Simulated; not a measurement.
The input, for the program:

```yaml
crystal:
  periodic: [false, false, false]
  atoms:
    - {symbol: H, position_ang: [0.000000, 0.000000, -0.998000]}
    - {symbol: H, position_ang: [0.000000, 0.000000, -0.253000]}
    - {symbol: O, position_ang: [0.000000, 0.000000, 1.251000]}
basis:
  gaussian: {orbitals: "6-31G*", point_charges: [{charge: 1.00, position_ang: [4.756, -0.962, 0.164]}]}
magnetization: {spin_polarized: false, initial_magnetization: 2}
hamiltonian: {xc: {name: PBE0}}
correlation: {method: ccsdt_q, electrons: all}
output: {forces: true}
```

```sh
$ dft run in.yaml --threads 1 --pin off --events-out ev --progress --plain --max-ram 2393MiB
```

Log:

```
280 factors; integrals over basis functions are off by at most 8.9e-8 eV
mean field evaluation 1: about -2071.5418 eV, gradient 7.7e0 eV
mean field evaluation 2: about -2071.5377 eV, gradient 7.7e0 eV
mean field evaluation 4: about -2071.8113 eV, gradient 7.5e-1 eV
mean field evaluation 8: about -2071.8165 eV, gradient 4.2e-3 eV
mean field evaluation 16: about -2071.8165 eV, gradient 1.1e-3 eV
mean field evaluation 32: about -2071.7994 eV, gradient 2.0e-1 eV
mean field -2071.81653072 eV, -76.1378531762 hartree, gradient 5.1e-6 eV, S^2 2.000000; 4 other end points of the search recorded, 0 dependent functions left out
mean field evaluation 64: about -2064.9756 eV, gradient 4.0e-4 eV
mean field evaluation 96: about -2064.9595 eV, gradient 1.9e-1 eV
reference -2064.54932027 eV, -75.8707881182 hartree; 6, 4 occupied and 13, 15 virtual orbitals, 280 factors
second order -3.54465643 eV of doubles, -0.27624160 eV of singles
cycle   1  -4.17229618 eV  change   -3.5e-1 eV  update   4.2e-2
cycle   2  -4.33734774 eV  change   -1.7e-1 eV  update   1.5e-2
cycle   3  -4.37711296 eV  change   -4.0e-2 eV  update   5.6e-3
cycle   4  -4.37788705 eV  change   -7.7e-4 eV  update   2.1e-3
cycle   5  -4.37799021 eV  change   -1.0e-4 eV  update   1.1e-3
cycle   6  -4.37835861 eV  change   -3.7e-4 eV  update   5.1e-4
cycle   7  -4.37844801 eV  change   -8.9e-5 eV  update   2.3e-4
cycle   8  -4.37838645 eV  change    6.2e-5 eV  update   1.0e-4
cycle   9  -4.37832998 eV  change    5.6e-5 eV  update   2.6e-5
cycle  10  -4.37832430 eV  change    5.7e-6 eV  update   9.1e-6
cycle  11  -4.37832936 eV  change   -5.1e-6 eV  update   4.9e-6
cycle  12  -4.37833027 eV  change   -9.0e-7 eV  update   3.3e-6
cycle  13  -4.37833041 eV  change   -1.5e-7 eV  update   2.5e-6
cycle  14  -4.37832987 eV  change    5.4e-7 eV  update   2.3e-6
cycle  15  -4.37832870 eV  change    1.2e-6 eV  update   2.1e-6
cycle  16  -4.37832860 eV  change    1.0e-7 eV  update   1.7e-6
cycle  17  -4.37832914 eV  change   -5.4e-7 eV  update   8.4e-7
cycle  18  -4.37832941 eV  change   -2.6e-7 eV  update   2.8e-7
cycle  19  -4.37832951 eV  change   -1.0e-7 eV  update   1.0e-7
cycle  20  -4.37832947 eV  change    3.9e-8 eV  update   5.5e-8
cycle  21  -4.37832944 eV  change    3.2e-8 eV  update   2.8e-8
cycle  22  -4.37832942 eV  change    1.7e-8 eV  update   1.9e-8
perturbative correction -0.00287547 eV, -0.0001056714 hartree
the calculation of the forces begins
Total energy: -2068.93052516 eV, -76.0317944281 hartree
Atom 0 at     0.000000     0.000000    -0.998000 Å, force    -0.020068     0.004059    -0.817199 eV/Å
Atom 1 at     0.000000     0.000000    -0.253000 Å, force     0.003776    -0.000764    -0.732916 eV/Å
Atom 2 at     0.000000     0.000000     1.251000 Å, force     0.033586    -0.006793     1.537866 eV/Å
Dipole moment:    -0.012190     0.002466    -0.052216 e Å
```

Forces (eV/Å):
```
H   -0.020  0.004 -0.817
H    0.004 -0.001 -0.733
O    0.034 -0.007  1.538
```

Ran on 1 thread of Arm Neoverse V1, shared host: 48 s wall, 0.24 GiB peak host memory.
